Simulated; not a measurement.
**Which is lower?**

The two ends of one reaction step of CH₆N₂O, singlet (PBE0-D4/def2-TZVP).

A:

```
atom    x (Å)    y (Å)    z (Å)
  H1  -0.1629   0.6418   0.5857
  N2   0.6071   0.2281   1.1176
  C3   1.2253  -0.8506   0.6143
  H4   2.0448  -1.2265   1.2561
  O5   0.9435  -1.3908  -0.4375
  H6  -0.7446  -0.2070  -1.2647
  N7  -1.3162   0.6064  -1.0412
  H8   0.9015   0.6163   1.9945
  H9  -1.2146   1.2723  -1.7969
 H10  -2.2841   0.3100  -1.0277
```

B:

H1  (-0.971, 0.978, -0.116)
N2  (0.664, 0.283, 1.253)
C3  (1.153, -0.732, 0.666)
H4  (1.981, -1.335, 1.051)
O5  (0.721, -1.193, -0.490)
H6  (-0.039, -0.614, -0.811)
N7  (-1.258, 0.573, -1.006)
H8  (1.149, 0.455, 2.126)
H9  (-1.167, 1.276, -1.728)
H10  (-2.233, 0.310, -0.945)
(Å)

Program: an electronic-structure code. Basis: def2-TZVPP. Cores are frozen in the correlated methods. B3LYP uses VWN-RPA correlation.

(1) Which structure is lower at CCSD(T), and by how much? (An estimate is asked for; the value comes from the calculation.)

The T1 diagnostic stays at or below 0.015.

Results:

(1) The calculation gives: A, by 0.350 eV (electronic energy, against the other). By their contacts, A is a complex of CH₃NO ([NH2][CH][O]) + NH₃ and B is a complex of CH₃NO ([NH][CH][OH]) + NH₃.

All methods give the same order:

| method | E(B) − E(A) (eV) |
| --- | --- |
| SPW92 | 0.312 |
| PBE-D4 | 0.390 |
| BLYP-D4 | 0.413 |
| r2SCAN-D4 | 0.400 |
| B97M-V | 0.430 |
| PBE0-D4 | 0.396 |
| B3LYP-D4 | 0.417 |
| r2SCAN0-D4 | 0.401 |
| BHLYP-D4 | 0.431 |
| CAM-B3LYP-D4 | 0.410 |
| wB97X-V | 0.410 |
| wB97M-V | 0.386 |
| B2PLYP | 0.414 |
| PBE-QIDH | 0.396 |
| RPA on PBE | 0.349 |
| HF | 0.501 |
| MP2 | 0.377 |
| CCSD | 0.369 |
| CCSD(T) | 0.350 |

Labels in which every atom is bracketed show which atoms are joined, not bond orders.

For scale, one of the runs: CCSD(T)/def2-TZVPP, 208 basis functions (an equivalent command: `dft run in.yaml --threads 4`). The run took 42 s on 4 CPU threads (shared host), with 3 GiB of host memory at its peak.
